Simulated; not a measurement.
**CH₆AlN (built from SMILES [CH3][AlH][NH2]): search for a transition state**

Aim: find the saddle point of a 1,1-elimination that is to form N2–H3 and break Al1–N2, Al1–H3, prove it by its vibrations, and relax downhill on both sides to see what it joins.

Computed with an electronic-structure code, Gaussian basis. Level: PBE0-D4, def2-SVP first, then def2-TZVP.

114 further runs of the same task are left out: 114 set aside as unsound or not needed.

### Step 1. Where the work starts

The guess: 9 atoms, charge 0, spin multiplicity 1.

Atoms are counted from 1 here; the program's logs count them from 0.

Bond lengths: Al1–N2 2.244 Å, Al1–C4 2.018 Å, N2–H5 1.015 Å, N2–H6 1.018 Å, C4–H7 1.101 Å, C4–H8 1.099 Å, C4–H9 1.101 Å. Angles: N2–Al1–C4 105.4°, Al1–N2–H5 123.6°, Al1–N2–H6 128.8°, H5–N2–H6 107.3°, Al1–C4–H7 114.4°, Al1–C4–H8 114.4°, Al1–C4–H9 110.9°, H7–C4–H8 105.6°, H7–C4–H9 105.3°, H8–C4–H9 105.4°.

As a file:

```xyz
9

Al   -0.4079   -0.2700   -1.1358
N    -0.5273   -1.4927    0.7415
H    -1.6486   -0.9017    0.3033
C     0.7319    1.3260   -0.6624
H    -0.7229   -2.4888    0.7513
H    -0.3129   -1.2166    1.6978
H     1.6295    1.4461   -1.2885
H     1.0923    1.3349    0.3756
H     0.1656    2.2628   -0.7828
```

Distances that are to change: N2–H3 1.34 Å, Al1–N2 2.24 Å, Al1–H3 2.00 Å.

### Step 2. Relaxing the guess with the reacting distances held

The input, hold/in.yaml:

```yaml
crystal:
  periodic: [false, false, false]
  atoms:
    - {symbol: Al, position_ang: [-0.407900, -0.270000, -1.135800]}
    - {symbol: N, position_ang: [-0.527300, -1.492700, 0.741500]}
    - {symbol: H, position_ang: [-1.648600, -0.901700, 0.303300]}
    - {symbol: C, position_ang: [0.731900, 1.326000, -0.662400]}
    - {symbol: H, position_ang: [-0.722900, -2.488800, 0.751300]}
    - {symbol: H, position_ang: [-0.312900, -1.216600, 1.697800]}
    - {symbol: H, position_ang: [1.629500, 1.446100, -1.288500]}
    - {symbol: H, position_ang: [1.092300, 1.334900, 0.375600]}
    - {symbol: H, position_ang: [0.165600, 2.262800, -0.782800]}
basis:
  gaussian: {orbitals: def2-SVP}
hamiltonian: {xc: pbe0, dispersion: d4}
relax: {f_tol: 0.08, max_steps: 120, escape_saddle: false, constraints: [{distance: [1, 2]}, {distance: [0, 1]}, {distance: [0, 2]}]}
```

The run is started by

```sh
> dft run in.yaml --threads 2 --pin off --events-out ev --progress --plain --max-ram 4352MiB
```

The runs that follow: A starting Hessian; Saddle search in the small basis; Saddle search in triple zeta; Checking the order of the point; Relaxing after a step of 0.30 Å one way along the mode; Relaxing after a step of 0.30 Å the other way along the mode.

**Question.** What will these runs give? Wanted: imaginary mode; barrier from the start side; barrier from the end side; energy of the step; pairs that change; zero-point energy at the saddle.

As calculated:

| quantity | value |
| --- | --- |
| imaginary mode | 1452i cm⁻¹ |
| barrier from the start side | 3.002 eV |
| barrier from the end side | 1.489 eV |
| energy of the step | +1.513 eV |
| pairs that change | N2–H3 formed, Al1–N2 loosened, Al1–H3 broken |
| zero-point energy at the saddle | 1.786 eV |

In words: The point has a single imaginary mode (1452i cm⁻¹), as a transition state must. The two relaxations end on the structures that were planned. A bond meant to break is only loosened at the end: the products stay bound as an adduct. At PBE0-D4/def2-TZVP the electronic barrier is 3.002 eV, about 117 kT at 298 K, and the step runs 1.513 eV uphill. The barrier is thin enough for tunnelling; the leading (Wigner) term alone is a factor of 3.0 at 298 K. Lower complexes than these ends may exist.

Cost: 122 of the runs behind this (inputs of 4 to 9 atoms) took 0.1 to 44 s of wall time each (median 1.1 s), on 2 threads of Intel Xeon 6975P-C. For example: PBE0-D4/def2-SVP (5 runs, 9 atoms), 0.45 to 26 s each; PBE0-D4/def2-TZVP relaxation (2 runs, 4 to 5 atoms), 0.7 to 2 s each; PBE0-D4/def2-TZVP (2 runs, 9 atoms), 27 to 33 s each; PBE0-D4/def2-TZVP vibrational analysis (5 runs, 4 to 9 atoms), 2.4 to 44 s each. The times give a sense of scale, and aren't a controlled comparison. The hosts were shared, and the program was a development build.
